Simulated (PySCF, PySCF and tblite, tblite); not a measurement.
# C₄H₆O: conformers and averaged spectra

Aim: find the conformers of C₄H₆O (`C=C=COC`), weigh them, and average their properties.

Programs: PySCF 2.14.0 with density-fitted response routines of our own, and tblite 0.8.0. All values are computed, except where a source is named. Atoms count from 0 throughout.

## 1. The molecule as given

11 atoms, charge 0, multiplicity 1; geometry from: MMFF94s geometry.

Bonds of the start (Å): C0–C1 1.30, C0–H5 1.08, C0–H6 1.09, C1–C2 1.29, C2–H7 1.07, C2–O3 1.38, C4–H10 1.09, C4–H8 1.09, C4–H9 1.10, O3–C4 1.42.

## 2. GFN2-xTB relaxation, conformer 1

What the job is given:

```
{"job": {"xc": "GFN2-xTB", "basis": "xTB", "kind": "relax"}, "charge": 0, "multiplicity": 1}
C      1.811600     0.657500     0.667900
C      1.032100    -0.264200     0.173700
C      0.289800    -1.207200    -0.297800
O     -1.048600    -1.035500    -0.603500
C     -1.613500     0.240000    -0.336300
H      1.902900     0.785200     1.737600
H      2.355900     1.323900     0.006400
H      0.630700    -2.200000    -0.517500
H     -2.663200     0.201600    -0.626900
H     -1.130300     1.009800    -0.948600
H     -1.561900     0.491600     0.719100
```

Launch:

```
$ OMP_NUM_THREADS=1 python ens_run.py task.json out
```

The driver reads the study from task.json and runs its stages one after another.

What it wrote:

```text
step      E/eV     max force
  0    -424.53354    1.423
  1    -424.54030    2.277
  2    -424.56625    0.410
  3    -424.57305    0.264
  4    -424.58222    0.228
  5    -424.58368    0.161
  6    -424.58516    0.136
  7    -424.58608    0.130
  8    -424.58664    0.062
  9    -424.58687    0.039
 10    -424.58687    0.039
 11    -424.58696    0.031
 12    -424.58716    0.068
 13    -424.58719    0.085
 14    -424.58726    0.034
 15    -424.58737    0.045
 16    -424.58744    0.052
 17    -424.58750    0.025
 18    -424.58753    0.015
 19    -424.58757    0.025
 20    -424.58759    0.025
 21    -424.58761    0.011
 22    -424.58762    0.009
 23    -424.58763    0.019
 24    -424.58765    0.021
 25    -424.58767    0.018
 26    -424.58770    0.015
 27    -424.58773    0.023
 28    -424.58776    0.027
 29    -424.58779    0.022
 30    -424.58782    0.015
 31    -424.58786    0.016
 32    -424.58788    0.014
 33    -424.58789    0.009
 34    -424.58789    0.006
 35    -424.58790    0.005
 36    -424.58790    0.006
 37    -424.58790    0.004
 38    -424.58790    0.002
```

Relaxing gained 0.054 eV and moved the atoms by 0.04 Å on average (rms).

GFN2-xTB relaxation, conformer 2:

What the job is given:

```
{"job": {"xc": "GFN2-xTB", "basis": "xTB", "kind": "relax"}, "charge": 0, "multiplicity": 1}
C      2.527800    -0.729300     0.416400
C      1.232300    -0.536400     0.324300
C     -0.031000    -0.351300     0.248500
O     -0.457100     0.727100    -0.501800
C     -1.876300     0.831800    -0.513400
H      2.919800    -1.554700     0.984200
H      3.204200    -0.049000    -0.088200
H     -0.775600    -0.969300     0.719600
H     -2.129900     1.702700    -1.126300
H     -2.277600     0.984600     0.492700
H     -2.331100    -0.053500    -0.982100
```

What it wrote:

```text
step      E/eV     max force
  0    -421.70421    2.920
  1    -421.75420    3.095
  2    -421.83024    0.966
  3    -421.91563    1.541
  4    -420.59048   18.282
  5    -421.99751    2.919
  6    -421.98662    3.157
  7    -422.02518    2.452
  8    -422.05515    2.188
  9    -422.15774    2.285
 10    -422.29114    2.381
 11    -422.48137    2.394
 12    -422.69186    3.361
 13    -422.95292    4.455
 14    -423.25791    4.464
 15    -423.64633    2.352
 16    -423.89908    1.523
 17    -424.12978    1.131
 18    -424.23116    1.286
 19    -424.26464    0.930
 20    -424.31078    0.592
 21    -424.32952    0.581
 22    -424.34942    0.663
 23    -424.36356    0.449
 24    -424.37505    0.385
 25    -424.38361    0.370
 26    -424.39293    0.473
 27    -424.40099    0.437
 28    -424.40615    0.209
 29    -424.40783    0.124
 30    -424.40858    0.125
 31    -424.40962    0.171
 32    -424.41085    0.180
 33    -424.41208    0.122
 34    -424.41321    0.092
 35    -424.41458    0.137
 36    -424.41654    0.224
 37    -424.41927    0.276
 38    -424.42249    0.225
 39    -424.42559    0.152
 40    -424.42796    0.123
 41    -424.42981    0.111
 42    -424.43113    0.087
 43    -424.43188    0.066
 44    -424.43239    0.084
 45    -424.43290    0.100
 46    -424.43357    0.101
 47    -424.43442    0.107
 48    -424.43546    0.110
 49    -424.43677    0.115
 50    -424.43840    0.140
 51    -424.43994    0.120
 52    -424.44130    0.099
 53    -424.44207    0.073
 54    -424.44269    0.072
 55    -424.44303    0.045
 56    -424.44327    0.037
 57    -424.44327    0.037
 58    -424.44332    0.052
 59    -424.44342    0.033
 60    -424.44350    0.031
 61    -424.44381    0.056
 62    -424.44399    0.059
 63    -424.44421    0.041
 64    -424.44444    0.045
 65    -424.44472    0.049
 66    -424.44493    0.044
 67    -424.44503    0.023
 68    -424.44508    0.018
 69    -424.44514    0.023
 70    -424.44520    0.024
 71    -424.44525    0.018
 72    -424.44528    0.016
 73    -424.44532    0.023
 74    -424.44537    0.030
 75    -424.44543    0.028
 76    -424.44548    0.021
 77    -424.44552    0.018
 78    -424.44555    0.020
 79    -424.44557    0.017
 80    -424.44560    0.012
 81    -424.44561    0.011
 82    -424.44562    0.011
 83    -424.44564    0.016
 84    -424.44566    0.018
 85    -424.44568    0.013
 86    -424.44570    0.008
 87    -424.44571    0.009
 88    -424.44572    0.009
 89    -424.44572    0.008
 90    -424.44573    0.005
 91    -424.44573    0.005
 92    -424.44573    0.006
 93    -424.44574    0.008
 94    -424.44574    0.007
 95    -424.44575    0.007
 96    -424.44575    0.008
 97    -424.44576    0.009
 98    -424.44577    0.009
 99    -424.44577    0.006
100    -424.44578    0.006
101    -424.44578    0.005
102    -424.44578    0.005
103    -424.44579    0.005
104    -424.44579    0.005
105    -424.44579    0.004
```

Relaxing gained 2.742 eV and moved the atoms by 0.51 Å on average (rms).

## 3. DFT optimisation, conformer 1: PBE0-D3(BJ)/def2-SVP

What the job is given:

```
{"job": {"kind": "geom", "xc": "PBE0", "basis": "def2-SVP", "d3": "d3bj", "grid": 1, "maxiter": 40}, "charge": 0, "multiplicity": 1}
C      1.818687     0.660428     0.670945
C      1.031503    -0.248790     0.187910
C      0.251034    -1.169468    -0.300428
O     -1.076593    -1.047209    -0.604215
C     -1.628230     0.220340    -0.353488
H      1.955886     0.793470     1.734259
H      2.389432     1.320195     0.033609
H      0.607425    -2.167360    -0.519406
H     -2.676248     0.165818    -0.641532
H     -1.120586     0.993383    -0.941020
H     -1.546886     0.481864     0.707403
```

What it wrote:

```text
step   0  E = -230.73566448  max force = 0.025194
step   1  E = -230.73711745  max force = 0.002670
step   2  E = -230.73713039  max force = 0.000906
step   3  E = -230.73712449  max force = 0.001331
step   4  E = -230.73713735  max force = 0.000264
optimisation converged
```

Run time: 14 s. Hardware: 1 thread of Arm Neoverse V1, shared host; peak memory 0.41 GiB.

Gain 0.040 eV; displacement 0.03 Å root mean square.

## 4. DFT optimisation, conformer 2: PBE0-D3(BJ)/def2-SVP

What the job is given:

```
{"job": {"kind": "geom", "xc": "PBE0", "basis": "def2-SVP", "d3": "d3bj", "grid": 1, "maxiter": 40}, "charge": 0, "multiplicity": 1}
C      2.550507    -0.757335     0.386136
C      1.293864    -0.450156     0.334551
C      0.027449    -0.150309     0.316524
O     -0.545359     0.653212    -0.639659
C     -1.945474     0.731502    -0.583208
H      2.942157    -1.640516    -0.096294
H      3.266126    -0.148561     0.918620
H     -0.638974    -0.529478     1.086686
H     -2.243414     1.433155    -1.360531
H     -2.289714     1.102769     0.389360
H     -2.411743    -0.241613    -0.778150
```

What it wrote:

```text
step   0  E = -230.72959371  max force = 0.016367
step   1  E = -230.73096318  max force = 0.003915
step   2  E = -230.73099197  max force = 0.000631
step   3  E = -230.73099057  max force = 0.001281
step   4  E = -230.73100108  max force = 0.000430
optimisation converged
```

It took 14 s on 1 thread of Arm Neoverse V1, shared host; peak memory 0.41 GiB.

The energy fell by 0.038 eV, and the atoms moved 0.03 Å (root mean square).

## 5. Shieldings, conformer 1: PBE0/pcSseg-1 in benzene

What the job is given:

```
{"job": {"xc": "PBE0", "basis": "pcSseg-1", "solvent": "benzene", "kind": "nmr", "pop": true}, "charge": 0, "multiplicity": 1}
C      1.832224     0.888682     0.807968
C      1.015065    -0.011877     0.321789
C      0.232916    -0.951949    -0.168783
O     -1.078112    -0.852349    -0.471453
C     -1.671021     0.395273    -0.231594
H      1.974197     1.015392     1.888772
H      2.413751     1.552910     0.156100
H      0.622232    -1.952785    -0.380631
H     -2.724864     0.313375    -0.526286
H     -1.183103     1.191297    -0.821768
H     -1.606332     0.671060     0.836015
```

What it wrote:

```text
coarse grid: 9152 points
cycle   1  E = -230.7939186674  dE =  6.106e-01  |g| = 4.568e-01  |ddm| = 3.057e+00
cycle   2  E = -230.7710484707  dE =  2.287e-02  |g| = 5.974e-01  |ddm| = 8.027e-01
cycle   3  E = -230.8339092497  dE = -6.286e-02  |g| = 8.168e-02  |ddm| = 4.914e-01
cycle   4  E = -230.8350061895  dE = -1.097e-03  |g| = 3.353e-02  |ddm| = 7.823e-02
cycle   5  E = -230.8352609280  dE = -2.547e-04  |g| = 1.124e-02  |ddm| = 3.185e-02
cycle   6  E = -230.8352904047  dE = -2.948e-05  |g| = 2.231e-03  |ddm| = 9.453e-03
cycle   7  E = -230.8352915231  dE = -1.118e-06  |g| = 1.670e-04  |ddm| = 1.837e-03
final grid: 88272 points
cycle   8  E = -230.8765825584  dE = -1.621e-05  |g| = 1.023e-02  |ddm| = 2.267e-02
cycle   9  E = -230.8765595518  dE =  2.301e-05  |g| = 1.532e-02  |ddm| = 1.519e-02
cycle  10  E = -230.8766020585  dE = -4.251e-05  |g| = 1.790e-03  |ddm| = 1.024e-02
cycle  11  E = -230.8766027953  dE = -7.369e-07  |g| = 2.136e-04  |ddm| = 1.496e-03
cycle  12  E = -230.8766028036  dE = -8.288e-09  |g| = 1.038e-04  |ddm| = 2.171e-04
cycle  13  E = -230.8766028063  dE = -2.655e-09  |g| = 1.585e-05  |ddm| = 8.653e-05
cycle  14  E = -230.8766028063  dE = -4.792e-11  |g| = 6.566e-06  |ddm| = 1.564e-05
converged SCF energy = -230.8766028063

GIAO shielding tensors (ppm)
atom      isotropic    diamagn.    paramagn.     s11        s22        s33       span
  0 C       86.128     259.149    -173.022     -4.923     96.229    167.077    172.000
  1 C      -32.895     268.901    -301.797    -62.219    -46.346      9.879     72.098
  2 C       55.053     250.946    -195.893    -18.798     74.913    109.044    127.842
  3 O      268.159     395.029    -126.870    195.683    285.734    323.060    127.377
  4 C      128.893     247.369    -118.476     99.889    107.830    178.961     79.072
  5 H       25.327      29.111      -3.784     23.617     23.950     28.416      4.799
  6 H       25.327      29.354      -4.028     23.619     23.953     28.408      4.790
  7 H       24.207      28.804      -4.596     21.364     23.275     27.983      6.619
  8 H       27.470      28.306      -0.836     23.765     25.810     32.836      9.071
  9 H       28.085      30.583      -2.498     25.095     26.033     33.127      8.032
 10 H       28.089      30.435      -2.346     25.112     26.018     33.136      8.024
```

It took 7.5 s on 1 thread of Arm Neoverse V1, shared host; peak memory 0.57 GiB.

In short: HOMO -6.52 eV, LUMO -0.13 eV; dipole 1.28 D.

## 6. Shieldings, conformer 2: PBE0/pcSseg-1 in benzene

What the job is given:

```
{"job": {"xc": "PBE0", "basis": "pcSseg-1", "solvent": "benzene", "kind": "nmr", "pop": false}, "charge": 0, "multiplicity": 1}
C      2.291362    -0.925717     0.486971
C      1.027632    -0.592266     0.440805
C     -0.247664    -0.272091     0.442194
O     -0.824000     0.540752    -0.475773
C     -2.223461     0.588524    -0.432813
H      2.668123    -1.826011    -0.014209
H      3.028783    -0.315917     1.023821
H     -0.905557    -0.659244     1.233004
H     -2.545787     1.308459    -1.195984
H     -2.593564     0.929616     0.551564
H     -2.677757    -0.393031    -0.659792
```

What it wrote:

```text
coarse grid: 9152 points
cycle   1  E = -230.7849716903  dE =  6.124e-01  |g| = 4.777e-01  |ddm| = 3.114e+00
cycle   2  E = -230.7575528248  dE =  2.742e-02  |g| = 6.308e-01  |ddm| = 9.942e-01
cycle   3  E = -230.8293082055  dE = -7.176e-02  |g| = 7.244e-02  |ddm| = 6.120e-01
cycle   4  E = -230.8301642134  dE = -8.560e-04  |g| = 2.795e-02  |ddm| = 6.968e-02
cycle   5  E = -230.8303303146  dE = -1.661e-04  |g| = 1.202e-02  |ddm| = 2.978e-02
cycle   6  E = -230.8303645540  dE = -3.424e-05  |g| = 2.059e-03  |ddm| = 1.036e-02
cycle   7  E = -230.8303655050  dE = -9.509e-07  |g| = 1.433e-04  |ddm| = 1.857e-03
final grid: 88272 points
cycle   8  E = -230.8713575114  dE = -1.587e-05  |g| = 9.821e-03  |ddm| = 3.948e-02
cycle   9  E = -230.8713400057  dE =  1.751e-05  |g| = 1.410e-02  |ddm| = 1.538e-02
cycle  10  E = -230.8713755707  dE = -3.557e-05  |g| = 1.613e-03  |ddm| = 1.015e-02
cycle  11  E = -230.8713761579  dE = -5.871e-07  |g| = 2.048e-04  |ddm| = 1.420e-03
cycle  12  E = -230.8713761660  dE = -8.159e-09  |g| = 9.864e-05  |ddm| = 2.615e-04
cycle  13  E = -230.8713761685  dE = -2.444e-09  |g| = 1.486e-05  |ddm| = 7.972e-05
cycle  14  E = -230.8713761685  dE = -4.684e-11  |g| = 5.050e-06  |ddm| = 1.506e-05
converged SCF energy = -230.8713761685

GIAO shielding tensors (ppm)
atom      isotropic    diamagn.    paramagn.     s11        s22        s33       span
  0 C       90.135     260.689    -170.554      2.966    100.076    167.362    164.396
  1 C      -32.880     262.237    -295.117    -56.563    -49.696      7.620     64.183
  2 C       56.300     257.693    -201.393    -13.524     80.622    101.802    115.326
  3 O      288.510     398.831    -110.321    259.603    300.313    305.614     46.011
  4 C      125.547     242.322    -116.775     93.809     99.509    183.322     89.514
  5 H       25.529      28.946      -3.416     23.720     24.347     28.521      4.801
  6 H       25.524      29.092      -3.568     23.699     24.348     28.524      4.825
  7 H       24.779      30.801      -6.022     22.268     22.942     29.128      6.860
  8 H       27.535      27.472       0.062     24.049     25.524     33.031      8.982
  9 H       27.856      27.682       0.174     24.384     25.703     33.480      9.096
 10 H       27.881      27.856       0.025     24.309     25.647     33.687      9.377
```

Wall time 6.1 s (1 thread of Arm Neoverse V1, shared host); peak memory 0.57 GiB.

In short: HOMO -6.41 eV, LUMO -0.06 eV; dipole 1.78 D.

## 7. Couplings, conformer 1: B3LYP/pcJ-1

What the job is given:

```
{"job": {"xc": "B3LYP", "basis": "pcJ-1", "kind": "j"}, "charge": 0, "multiplicity": 1}
C      1.832224     0.888682     0.807968
C      1.015065    -0.011877     0.321789
C      0.232916    -0.951949    -0.168783
O     -1.078112    -0.852349    -0.471453
C     -1.671021     0.395273    -0.231594
H      1.974197     1.015392     1.888772
H      2.413751     1.552910     0.156100
H      0.622232    -1.952785    -0.380631
H     -2.724864     0.313375    -0.526286
H     -1.183103     1.191297    -0.821768
H     -1.606332     0.671060     0.836015
```

What it wrote:

```text
coarse grid: 9152 points
cycle   1  E = -231.0839507473  dE =  5.615e-01  |g| = 5.367e-01  |ddm| = 2.800e+00
cycle   2  E = -231.0301473608  dE =  5.380e-02  |g| = 7.785e-01  |ddm| = 9.777e-01
cycle   3  E = -231.1356671561  dE = -1.055e-01  |g| = 1.224e-01  |ddm| = 6.372e-01
cycle   4  E = -231.1380400033  dE = -2.373e-03  |g| = 5.618e-02  |ddm| = 1.230e-01
cycle   5  E = -231.1387485315  dE = -7.085e-04  |g| = 1.829e-02  |ddm| = 5.218e-02
cycle   6  E = -231.1388277392  dE = -7.921e-05  |g| = 3.264e-03  |ddm| = 1.499e-02
cycle   7  E = -231.1388300286  dE = -2.289e-06  |g| = 5.325e-04  |ddm| = 2.836e-03
final grid: 88272 points
cycle   8  E = -231.1905421636  dE = -1.104e-04  |g| = 6.055e-03  |ddm| = 1.535e-02
cycle   9  E = -231.1905363852  dE =  5.778e-06  |g| = 8.033e-03  |ddm| = 8.352e-03
cycle  10  E = -231.1905487041  dE = -1.232e-05  |g| = 1.737e-03  |ddm| = 5.616e-03
cycle  11  E = -231.1905492545  dE = -5.503e-07  |g| = 5.394e-04  |ddm| = 1.653e-03
cycle  12  E = -231.1905493162  dE = -6.169e-08  |g| = 1.544e-04  |ddm| = 4.564e-04
cycle  13  E = -231.1905493220  dE = -5.817e-09  |g| = 2.096e-05  |ddm| = 1.166e-04
cycle  14  E = -231.1905493221  dE = -6.867e-11  |g| = 1.289e-05  |ddm| = 2.597e-05
converged SCF energy = -231.1905493221

Indirect spin-spin couplings (Hz)
  i      j    bonds     total        FC       PSO       DSO        SD
  0 C    1 C    1    115.879   124.160    -8.424     0.143         -
  0 C    2 C    2     10.029    10.491    -0.334    -0.128         -
  0 C    3 O    3     -0.769    -0.706    -0.111     0.048         -
  0 C    4 C    4      0.214     0.204     0.035    -0.025         -
  0 C    5 H    1    178.358   177.278     0.560     0.521         -
  0 C    6 H    1    178.489   177.411     0.558     0.521         -
  0 C    7 H    3      7.053     7.054     0.432    -0.432         -
  0 C    8 H    5      0.364     0.378     0.291    -0.304         -
  1 C    2 C    1    125.062   132.535    -7.703     0.230         -
  1 C    3 O    2      5.040     3.478     1.528     0.034         -
  1 C    4 C    3      4.911     4.923    -0.035     0.023         -
  1 C    5 H    2     -4.257    -2.551    -1.213    -0.493         -
  1 C    6 H    2     -4.213    -2.508    -1.212    -0.494         -
  1 C    7 H    2      7.290     8.595    -0.893    -0.412         -
  1 C    8 H    4     -0.350    -0.233     0.274    -0.391         -
  1 C    9 H    4      0.484     0.403    -0.143     0.224         -
  1 C   10 H    4      0.484     0.404    -0.143     0.222         -
  2 C    3 O    1     27.382    23.865     3.641    -0.123         -
  2 C    4 C    2     -2.892    -2.530    -0.299    -0.063         -
  2 C    5 H    3      8.168     8.131     0.407    -0.370         -
  2 C    6 H    3      8.163     8.126     0.406    -0.370         -
  2 C    7 H    1    200.611   199.636    -0.017     0.992         -
  2 C    8 H    3     14.301    14.404     0.552    -0.654         -
  2 C    9 H    3      2.241     2.395    -0.063    -0.092         -
  2 C   10 H    3      2.230     2.384    -0.061    -0.092         -
  3 O    4 C    1     22.270    22.643    -0.269    -0.104         -
  3 O    5 H    4     -0.604    -0.560    -0.201     0.157         -
  3 O    6 H    4     -0.605    -0.561    -0.201     0.157         -
  3 O    7 H    2    -23.339   -23.203    -0.278     0.142         -
  3 O    8 H    2    -15.427   -14.931    -0.588     0.092         -
  3 O    9 H    2     -2.195    -1.618    -0.735     0.158         -
  3 O   10 H    2     -2.199    -1.623    -0.734     0.158         -
  4 C    5 H    5     -0.516    -0.491     0.105    -0.130         -
  4 C    6 H    5     -0.514    -0.489     0.106    -0.131         -
  4 C    7 H    3      9.083     9.155     0.608    -0.680         -
  4 C    8 H    1    151.937   150.977     0.258     0.702         -
  4 C    9 H    1    146.973   145.989     0.221     0.763         -
  4 C   10 H    1    146.960   145.976     0.221     0.763         -
  5 H    6 H    2     -8.893    -9.130     3.714    -3.477         -
  5 H    7 H    4     -7.700    -7.559     1.214    -1.354         -
  5 H    8 H    6     -0.236    -0.139     0.931    -1.028         -
  5 H    9 H    6      1.130     1.211     0.484    -0.564         -
  5 H   10 H    6      1.014     1.046    -0.257     0.225         -
  6 H    7 H    4     -7.702    -7.562     1.213    -1.354         -
  6 H    8 H    6     -0.236    -0.139     0.930    -1.028         -
  6 H    9 H    6      1.010     1.042    -0.258     0.226         -
  6 H   10 H    6      1.134     1.215     0.489    -0.570         -
  7 H    8 H    4      0.183     0.284     2.031    -2.132         -
  7 H    9 H    4     -0.850    -0.688     1.845    -2.007         -
  7 H   10 H    4     -0.847    -0.685     1.841    -2.003         -
  8 H    9 H    2    -11.512   -11.486     2.546    -2.572         -
  8 H   10 H    2    -11.520   -11.493     2.546    -2.572         -
  9 H   10 H    2    -11.000   -11.030     2.284    -2.254         -
```

Run time: 13 s. Hardware: 1 thread of Arm Neoverse V1, shared host; peak memory 0.85 GiB.

This run: HOMO -6.28 eV, LUMO -0.34 eV; dipole 1.11 D.

[end of part 1 of 2]
